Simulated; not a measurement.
Input (wB97X-V/def2-TZVPD):

Input:
```yaml
crystal:
  periodic: [false, false, false]
  atoms:
    - {symbol: F, position_ang: [-0.00000000, -0.00000000, -1.00770435]}
    - {symbol: Cl, position_ang: [0.00000000, 0.00000000, 0.53349054]}
basis:
  gaussian:
    orbitals: def2-TZVPD
hamiltonian:
  xc: {name: wB97X-V}
total_charge: 1
magnetization: {spin_polarized: true, initial_magnetization: 1}
output: {forces: true}
```

Output:

```
Functional definition: wB97X-V
integrals: 0.02 GiB planned
486 factors; their error is unknown
integrals: 0.06 GiB planned
107 factors; integrals over basis functions are off by at most 5.6e-5 eV
mean field: 0.33 GiB planned
mean field evaluation 1: about -15217.2406 eV, gradient 4.7e1 eV
mean field evaluation 2: about -15204.6153 eV, gradient 7.9e1 eV
mean field evaluation 4: about -15223.4528 eV, gradient 1.0e0 eV
mean field evaluation 8: about -15223.4797 eV, gradient 1.1e-1 eV
mean field evaluation 16: about -15223.4798 eV, gradient 1.6e-5 eV
mean field -15223.47981669 eV, -559.4525644180 hartree, gradient 1.6e-5 eV, S^2 0.753769; 0 other end points of the search recorded, 0 dependent functions left out
the calculation of the forces begins
reference -15223.47981563 eV, -559.4525643793 hartree; 13, 12 occupied and 73, 74 virtual orbitals, 486 factors
Total energy: -15223.47981563 eV, -559.4525643793 hartree
Atom 0 at    -0.000000    -0.000000    -1.007704 Å, force     0.000000    -0.000000     0.687738 eV/Å
Atom 1 at     0.000000     0.000000     0.533491 Å, force     0.000000    -0.000000    -0.687738 eV/Å
Dipole moment:    -0.000000     0.000000     0.354207 e Å
```
